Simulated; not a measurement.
# What it costs to change the join: rock-salt TiN (1 1 0) on monoclinic HfO2 (0 1 0)

Periodic stacks without vacuum, rock-salt TiN (1 1 0) on monoclinic HfO2 (0 1 0); both interfaces of a cell carry the change. As cut, the substrate ends in O and O planes and the film in NTi and NTi planes. With O planes at both ends, the substrate holds more oxygen than the formula HfO2 gives, so the energies of the changes, above all of adding or removing O, hold for this oxygen-rich join and not for a stoichiometric one. All cells share the in-plane lattice within 0.1 %; atoms, period and the film's lateral shift were relaxed first with the CHGNet potential, then at PBE, once from one start each, so registries can end apart. The unchanged cell is such a single relaxation too: if a lower arrangement of it exists, the changes cost more than shown. Left out: 3 cells whose period moved by more than 2.5 % (with added atoms, fell by over 1 % or rose by over 10 %) or whose in-plane lattice differs.

Plane-wave PAW runs of the program, PBE at 420 eV, without spin–orbit coupling or a Hubbard term. The stacks are run without spin polarisation. The cells are models built for this series, cut from the relaxed bulk crystals, not measured interface structures.

| cell | atoms gained or lost | period at the end (Å) | total energy (eV) | energy per atom added, swapped in or removed (eV) |
|---|---|---|---|---|
| unchanged | – | 23.76 | -408779.994 | – |
| 2 Al added at each interface | +4 Al | 25.93 | -410933.337 | -0.83 |
| 2 Al on Ti sites at each interface | +4 Al, −4 Ti | 23.59 | -400926.031 | +1.33 |
| 2 O added at each interface | +4 O | 26.10 | -411049.019 | -2.29 |
| 2 O on N sites at each interface | −4 N, +4 O | 23.78 | -409515.000 | -2.80 |
| 2 Si on Ti sites at each interface | +4 Si, −4 Ti | 23.69 | -401314.981 | ? |
| one O vacancy in the substrate about 2 Å from each interface | −2 O | 23.27 | -407642.318 | +3.87 |
| one O vacancy in the substrate at each interface | −2 O | 23.49 | -407645.838 | +2.11 |

References, each relaxed at the same level, per atom: Al from fcc Al, -537.505 eV; N from N2 molecule in a box, -384.013 eV; O from O2 molecule in a box, -564.968 eV; Si from silicon, -635.810 eV; Ti from hcp Ti, -2499.667 eV. O2 is the spin-polarised triplet, which PBE overbinds. Gases are single molecules in a box, without zero-point energy.

Question: Work out the missing value, for «2 Si on Ti sites at each interface», and say where it stands among the rows.

Answer: [-401314.981 − (-408779.994) − 4 × (-635.810) + 4 × (-2499.667)] / 4 = +2.40 eV, number 6 of 7 from the lowest. A positive value means that the change costs energy against the references at 0 K, at PBE.
